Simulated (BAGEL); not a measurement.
# A workflow on AlNH4 (SMILES [NH2][AlH2])

Aim: the energy (HF/STO-6G), then a structure relaxation (CASSCF(2,2)/STO-6G) of AlNH4. 

Program for the calculation: BAGEL 1.2.2.

7 further runs of the same task are left out: 7 that didn't finish.

## Step 1: The structure to begin with

AlNH4: 6 atoms, total charge 0, spin state singlet. As SMILES, `[NH2][AlH2]`. Geometry: a rough force-field guess.

Bond lengths: N1–Al2 1.949 Å, N1–H3 0.966 Å, N1–H4 1.014 Å, Al2–H5 1.610 Å, Al2–H6 1.606 Å. Angles: N1–Al2–H5 119.7°, N1–Al2–H6 120.4°, Al2–N1–H3 107.2°, Al2–N1–H4 104.2°, H5–Al2–H6 119.9°, H3–N1–H4 110.4°.

## Step 2: A single-point energy at HF/STO-6G (density fitting with svp-jkfit) (run 1)

input.json

```json
{ "bagel" : [

{
  "title" : "molecule",
  "basis" : "sto-6g.json",
  "df_basis" : "svp-jkfit",
  "angstrom" : true,
  "geometry" : [
    { "atom" : "N", "xyz" : [   -0.205300,   -1.155300,   -0.085200 ] },
    { "atom" : "Al", "xyz" : [   -0.083300,    0.789400,   -0.125700 ] },
    { "atom" : "H", "xyz" : [    0.622500,   -1.500400,   -0.444400 ] },
    { "atom" : "H", "xyz" : [   -0.283800,   -1.379200,    0.900300 ] },
    { "atom" : "H", "xyz" : [    0.172400,    1.543300,   -1.525500 ] },
    { "atom" : "H", "xyz" : [   -0.180400,    1.638300,    1.234300 ] }
  ]
},
{ "title" : "hf" },
{ "title" : "print", "file" : "orbitals.molden", "orbitals" : true }

]}
```

The basis set STO-6G is read from a file made from the Basis Set Exchange's data (not shown).

On the command line:

```sh
BAGEL_NUM_THREADS=1 BAGEL input.json > input.out
```

What it wrote:

```text
* using 1 threads per process

  ===============================================================
  ===============================================================

  *** Geometry ***

  { "atom" : "N", "xyz" : [     -0.387961,     -2.183201,     -0.161005 ] },
  { "atom" : "Al", "xyz" : [     -0.157414,      1.491750,     -0.237539 ] },
  { "atom" : "H", "xyz" : [      1.176355,     -2.835345,     -0.839794 ] },
  { "atom" : "H", "xyz" : [     -0.536304,     -2.606310,      1.701320 ] },
  { "atom" : "H", "xyz" : [      0.325789,      2.916414,     -2.882777 ] },
  { "atom" : "H", "xyz" : [     -0.340907,      3.095938,      2.332489 ] },

  Number of auxiliary basis functions:      277

  Since a DF basis is specified, we compute 2- and 3-index integrals:
    o Being stored without compression. Storage requirement is 0.001 GB

  Number of basis functions:       18
  Number of electrons      :       24

    * METHOD: MOLECULE                             0.05

  *** RHF ***

  === Nuclear Repulsion ===
    49.9915338626

      * DIIS with orbital gradients will be used.

  === RHF iteration (sto-6g.json) ===
      0       -297.49714462          0.02250927           0.00
      1       -297.54980873          0.00658419           0.00
      2       -297.55447744          0.00128103           0.00
      3       -297.55480940          0.00014807           0.00
      4       -297.55481612          0.00005450           0.00
      5       -297.55481717          0.00000829           0.00
      6       -297.55481719          0.00000162           0.00
      7       -297.55481719          0.00000035           0.00
      8       -297.55481719          0.00000006           0.00
      9       -297.55481719          0.00000001           0.00
     10       -297.55481719          0.00000000           0.00
    * SCF iteration converged.

    * Permanent dipole moment:
           (   -0.405372,    -0.296305,    -0.301907) a.u.

    * METHOD: HF                                   0.06

    * METHOD: PRINT                                0.00

  ===============================================================
```

Wall time 0.28 s (1 thread of Arm Neoverse V2, shared host).

## Step 3: A structure relaxation at CASSCF(2,2)/STO-6G (density fitting with svp-jkfit) (run 2)

calc.json

```json
{ "bagel" : [

{
  "title" : "molecule",
  "basis" : "sto-6g.json",
  "df_basis" : "svp-jkfit",
  "angstrom" : true,
  "geometry" : [
    { "atom" : "N", "xyz" : [   -0.205300,   -1.155300,   -0.085200 ] },
    { "atom" : "Al", "xyz" : [   -0.083300,    0.789400,   -0.125700 ] },
    { "atom" : "H", "xyz" : [    0.622500,   -1.500400,   -0.444400 ] },
    { "atom" : "H", "xyz" : [   -0.283800,   -1.379200,    0.900300 ] },
    { "atom" : "H", "xyz" : [    0.172400,    1.543300,   -1.525500 ] },
    { "atom" : "H", "xyz" : [   -0.180400,    1.638300,    1.234300 ] }
  ]
},
{
  "title" : "hf",
  "charge" : 0
},
{
  "title" : "optimize",
  "opttype" : "energy",
  "internal" : false,
  "maxiter" : 40,
  "method" : [
    {
      "title" : "casscf",
      "nstate" : 1,
      "nact" : 2,
      "nclosed" : 11,
      "charge" : 0,
      "active" : [7, 14],
      "maxiter" : 200,
      "natocc" : true
    }
  ]
}

]}
```

The basis set STO-6G is read from a file made from the Basis Set Exchange's data (not shown).

On the command line:

```sh
BAGEL_NUM_THREADS=1 BAGEL calc.json > calc.out
```

What it wrote:

```text
* using 1 threads per process

  ===============================================================
  ===============================================================

  *** Geometry ***

  { "atom" : "N", "xyz" : [     -0.387961,     -2.183201,     -0.161005 ] },
  { "atom" : "Al", "xyz" : [     -0.157414,      1.491750,     -0.237539 ] },
  { "atom" : "H", "xyz" : [      1.176355,     -2.835345,     -0.839794 ] },
  { "atom" : "H", "xyz" : [     -0.536304,     -2.606310,      1.701320 ] },
  { "atom" : "H", "xyz" : [      0.325789,      2.916414,     -2.882777 ] },
  { "atom" : "H", "xyz" : [     -0.340907,      3.095938,      2.332489 ] },

  Number of auxiliary basis functions:      277

  Since a DF basis is specified, we compute 2- and 3-index integrals:
    o Being stored without compression. Storage requirement is 0.001 GB

[... 18 lines left out ...]
    * SCF iteration converged.
[... 1 line left out ...]
    * Permanent dipole moment:
[... 28 lines left out ...]
    * Second-order optimization converged. *
[... 9 lines left out ...]
     * ci vector, state   0, <S^2> = 0.0000
[... 31 lines left out ...]
  === Convergence status ===
[... 1 line left out ...]
                         Maximum     Tolerance   Converged?
  * Gradient            0.116919      0.000300           No
  * Displacement        0.113447      0.001200           No
  * Energy change    -297.569359      0.000001           No

  *** Geometry optimization started ***
     iter         energy               grad rms       time

      1       -297.56935936          0.04185831        0.65
      2       -297.57579895          0.02322452        0.65
      3       -297.56823320          0.03778567        0.65
[... 35 lines of this table left out ...]
     39       -297.61635624          0.00912562        0.63

  *** Geometry ***

  { "atom" : "N", "xyz" : [     -0.357171,     -1.843526,     -0.161241 ] },
  { "atom" : "Al", "xyz" : [     -0.085651,      1.406037,     -0.180118 ] },
  { "atom" : "H", "xyz" : [     -1.342993,     -2.962504,      1.006460 ] },
  { "atom" : "H", "xyz" : [      0.748040,     -3.078590,     -1.071239 ] },
  { "atom" : "H", "xyz" : [     -1.612435,      2.746069,      1.645292 ] },
  { "atom" : "H", "xyz" : [      1.683874,      2.602265,     -2.014091 ] },

    * METHOD: OPTIMIZE                            27.19

  ===============================================================
```

It took 28 s on 1 thread of Arm Neoverse V2, shared host.

The iterations ended before the threshold was met.

## Step 4: What came out

| quantity | value |
| --- | --- |
| run 1, HF/STO-6G: total energy | -297.55482 Eh |
| run 1, HF/STO-6G: dipole moment | 1.49 D |
| run 1, HF/STO-6G: HOMO energy | -7.72 eV |
| run 1, HF/STO-6G: LUMO energy | 8.86 eV |
| run 1, HF/STO-6G: HOMO–LUMO gap | 16.58 eV |
| run 2, CASSCF(2,2)/STO-6G | no result (not converged) |

In words: 1 of the 2 runs did not end normally.
